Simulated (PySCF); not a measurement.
## Gas-phase acidity of 2-methyl-2-butanol

System: 2-methyl-2-butanol, `CCC(C)(C)O` (C5H12O). Atom numbers as in the mapped SMILES `[CH3:1][CH2:2][C:3]([CH3:4])([CH3:5])[OH:6]`.

Level of theory: ωB97X-D3(BJ)/ma-def2-TZVP single points in PySCF, grid level 2; every species was optimised with PBE0-D3(BJ)/ma-def2-SVP. The prefix ma- adds one diffuse s and one diffuse p function on all atoms but H. ωB97X-D3(BJ) is ωB97X-V with D3(BJ) in place of VV10. Zero-point and thermal terms (298.15 K, 1 bar) come from unscaled GFN2-xTB harmonic frequencies, with soft modes damped to free rotors in the entropy. These were taken at the GFN2-xTB minima.

```tsv
site	product	ΔH(acid) / eV	ΔG(acid) / eV	gas share	above best in THF / eV	above best in acetone / eV
O6 (hydroxyl oxygen)	CCC(C)(C)[O-]	16.37	16.05	> 99.9 %	0.000	0.000
C4 (methyl carbon)	[CH2-]C(C)(O)CC	17.46	17.13	< 0.1 %	1.285	1.318
C2 (methylene carbon)	C[CH-]C(C)(C)O	17.60	17.27	< 0.1 %	1.485	1.526
```

ΔH and ΔG refer to AH → A⁻ + H⁺ in the gas phase. Shares are Boltzmann weights among the listed products; an error of 10 kJ/mol changes a ratio about 56-fold. Sites whose products fell apart, merged with another or lost in a GFN2-xTB screen aren't listed. Values in solvent are IEF-PCM free energies relative to the most favourable product.

Among these, O6 (hydroxyl oxygen) wins by 1.08 eV in gas-phase free energy over C4.

In THF the product from O6 is solvated 2.21 eV more strongly than the parent (electrostatics only).

In acetone the product from O6 is solvated 2.46 eV more strongly than the parent (electrostatics only).

Vertical detachment energies of the anions: `C[CH-]C(C)(C)O` 0.75 eV, `[CH2-]C(C)(O)CC` 1.03 eV.

Measured values (NIST Chemistry WebBook, evaluated or the median of agreeing entries): deprotonation enthalpy (ΔH) 1561 kJ/mol (computed 1579, difference 18); gas-phase acidity (ΔG) 1533 kJ/mol (computed 1548, difference 15). These are compared with the most favourable site that keeps the skeleton.

Caveats: C1 is not listed: the run failed or kept an imaginary mode, or the ion rearranged or equalled another.

Structures, frequencies and single points took 9.7 min of wall time on 1 thread of Arm Neoverse V1 (shared host), launched as `OMP_NUM_THREADS=1 python redox_run.py task.json out`.
